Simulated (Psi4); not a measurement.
# PH (SMILES [PH]): UM06-2X/aug-cc-pVDZ (density fitting with cc-pvqz-jkfit, sweep point 5)

Aim: the vertical ionisation energy of PH at UM06-2X/aug-cc-pVDZ (density fitting with cc-pvqz-jkfit, sweep point 5), from 2 runs. The job is set up through a Python script.

The results are computed with Psi4 1.11.

2 further runs of the same task are left out: 2 set aside as unsound or not needed.

## (1) Starting point

PH: 2 atoms, total charge 0, spin state triplet. As SMILES, `[PH]`. Geometry: relaxed at GFN2-xTB.

Bond lengths: P1–H2 1.399 Å.

## (2) A single-point energy at UM06-2X/aug-cc-pVDZ (density fitting with cc-pvqz-jkfit, sweep point 5)

hp.py

```python
import psi4

psi4.set_memory(1600000000)
psi4.set_num_threads(1)
psi4.core.set_output_file('hp.out', False)

m = psi4.geometry("""
0 3
P      0.000000     0.000000     0.000000
H      0.000000     0.000000     1.399070
symmetry c1
""")

options = {'reference': 'uks', 'puream': True, 'scf_type': 'df', 'dft_radial_points': 99, 'dft_spherical_points': 590, 'df_basis_scf': 'cc-pvqz-jkfit', 'maxiter': 150}
psi4.set_options(options)

e = psi4.energy('m06-2x/aug-cc-pVDZ', molecule=m)
print(f'm06-2x/aug-cc-pVDZ energy: {e:.10f} Eh')
```

Run with:

```
$ python hp.py
```

hp.out, cut to the lines that bear on the results:

```text
[...]
  Running in c1 symmetry.
[...]
  Nuclear repulsion =    5.673524669995068
[...]
  Multiplicity = 3
[...]
  Nalpha       = 9
  Nbeta        = 7
[...]
    Number of basis functions: 36
[...]
   @DF-UKS iter   1:  -341.84178037094500   -4.15107e-01   3.05352e-03 DIIS/ADIIS
[...]
   @DF-UKS iter   7:  -341.85091084845794   -2.28608e-08   7.02954e-07 DIIS
[...]
   @S^2 Observed:                2.006345493E+00
[...]
    Orbital Energies [Eh]
    ---------------------
    Alpha Occupied:
       1A    -78.081468     2A     -6.880575     3A     -4.999771
       4A     -4.999771     5A     -4.990355     6A     -0.702600
       7A     -0.405083     8A     -0.302059     9A     -0.302059
    Alpha Virtual:
      10A      0.004358    11A      0.055137    12A      0.066709
      13A      0.066709    14A      0.101685    15A      0.129909
      16A      0.191692    17A      0.191692    18A      0.202524
      19A      0.202524    20A      0.325598    21A      0.416345
      22A      0.416345    23A      0.446896    24A      0.553561
      25A      0.553561    26A      0.591487    27A      0.627778
[...]
  @DF-UKS Final Energy:  -341.85091084845794
   => Energetics <=
    Nuclear Repulsion Energy =              5.6735246699950679
    One-Electron Energy =                -483.4626450971600775
    Two-Electron Energy =                 147.0720134662856537
    DFT Exchange-Correlation Energy =     -11.1338038875785283
    Empirical Dispersion Energy =           0.0000000000000000
    VV10 Nonlocal Energy =                  0.0000000000000000
    Total Energy =                       -341.8509108484579428
[...]
 Multipole Moments:
 ------------------------------------------------------------------------------------
     Multipole            Electronic (a.u.)      Nuclear  (a.u.)        Total (a.u.)
 ------------------------------------------------------------------------------------
 L = 1.  Multiply by 2.5417464519 to convert [e a0] to [Debye]
 Dipole X            :          0.0000000            0.0000000            0.0000000
 Dipole Y            :          0.0000000            0.0000000            0.0000000
 Dipole Z            :         -1.1101098            1.3108184            0.2007086
 Magnitude           :                                                    0.2007086
[...]
```

On the terminal:

```text
m06-2x/aug-cc-pVDZ energy: -341.8509108485 Eh
```

Wall time 10 s (1 thread of AMD EPYC 7R43 (Zen 3), shared host); peak memory 0.53 GiB.

## (3) The doublet cation at the same level

run.py

```python
import psi4

psi4.set_memory(1600000000)
psi4.set_num_threads(1)
psi4.set_output_file('hp.out', False)

geom = psi4.geometry("""
1 2
P      0.000000     0.000000     0.000000
H      0.000000     0.000000     1.399070
symmetry c1
""")

options = {'reference': 'uks', 'puream': True, 'scf_type': 'df', 'dft_radial_points': 99, 'dft_spherical_points': 590, 'df_basis_scf': 'cc-pvqz-jkfit', 'maxiter': 150}
psi4.set_options(options)

energy_value = psi4.energy("m06-2x/aug-cc-pVDZ")
print('E =', round(energy_value, 9))
```

Run with:

```
$ python run.py
```

hp.out, cut to the lines that bear on the results:

```text
[...]
  Running in c1 symmetry.
[...]
  Nuclear repulsion =    5.673524669995068
[...]
  Multiplicity = 2
[...]
  Nalpha       = 8
  Nbeta        = 7
[...]
    Number of basis functions: 36
[...]
   @DF-UKS iter   1:  -341.46548222265716   -3.88088e-02   3.21183e-03 ADIIS/DIIS
[...]
   @DF-UKS iter   7:  -341.47943758110438   -1.89080e-08   7.53261e-07 DIIS
[...]
   @S^2 Observed:                7.531473927E-01
[...]
    Orbital Energies [Eh]
    ---------------------
    Alpha Occupied:
       1A    -78.478492     2A     -7.270302     3A     -5.387963
       4A     -5.385712     5A     -5.376209     6A     -1.020912
       7A     -0.715071     8A     -0.615508
    Alpha Virtual:
       9A     -0.438011    10A     -0.187373    11A     -0.142543
      12A     -0.105633    13A     -0.104872    14A     -0.100180
      15A     -0.058529    16A     -0.055486    17A     -0.044049
      18A     -0.042754    19A     -0.030872    20A      0.108842
      21A      0.184351    22A      0.195368    23A      0.227828
      24A      0.298594    25A      0.306371    26A      0.326128
[...]
  @DF-UKS Final Energy:  -341.47943758110438
   => Energetics <=
    Nuclear Repulsion Energy =              5.6735246699950679
    One-Electron Energy =                -477.6088927365689187
    Two-Electron Energy =                 141.4462536057667705
    DFT Exchange-Correlation Energy =     -10.9903231202972620
    Empirical Dispersion Energy =           0.0000000000000000
    VV10 Nonlocal Energy =                  0.0000000000000000
    Total Energy =                       -341.4794375811043210
[...]
 Multipole Moments:
 ------------------------------------------------------------------------------------
     Multipole            Electronic (a.u.)      Nuclear  (a.u.)        Total (a.u.)
 ------------------------------------------------------------------------------------
 L = 1.  Multiply by 2.5417464519 to convert [e a0] to [Debye]
 Dipole X            :          0.0000000            0.0000000            0.0000000
 Dipole Y            :          0.0000000            0.0000000            0.0000000
 Dipole Z            :         -0.9452688            1.3108184            0.3655495
 Magnitude           :                                                    0.3655495
[...]
```

The script printed:

```text
E = -341.479437581
```

It took 9.9 s on 1 thread of AMD EPYC 7R43 (Zen 3), shared host; peak memory 0.52 GiB.

## (4) Results

Level: UM06-2X/aug-cc-pVDZ (density fitting with cc-pvqz-jkfit, sweep point 5).

| quantity | value |
| --- | --- |
| triplet PH: total energy | -341.85091 Eh |
| triplet PH: dipole moment | 0.51 D |
| triplet PH: HOMO energy (highest over α and β) | -8.22 eV |
| triplet PH: LUMO energy (lowest over α and β) | -2.53 eV |
| triplet PH: ⟨S²⟩ | 2.006 |
| doublet cation: total energy | -341.47944 Eh |
| doublet cation: HOMO energy (highest over α and β) | -16.75 eV |
| doublet cation: LUMO energy (lowest over α and β) | -11.92 eV |
| doublet cation: ⟨S²⟩ | 0.753 |
| vertical ionisation energy (to the doublet cation) | 10.108 eV |

**Reading.** The vertical ionisation energy comes to 10.11 eV (233 kcal/mol).
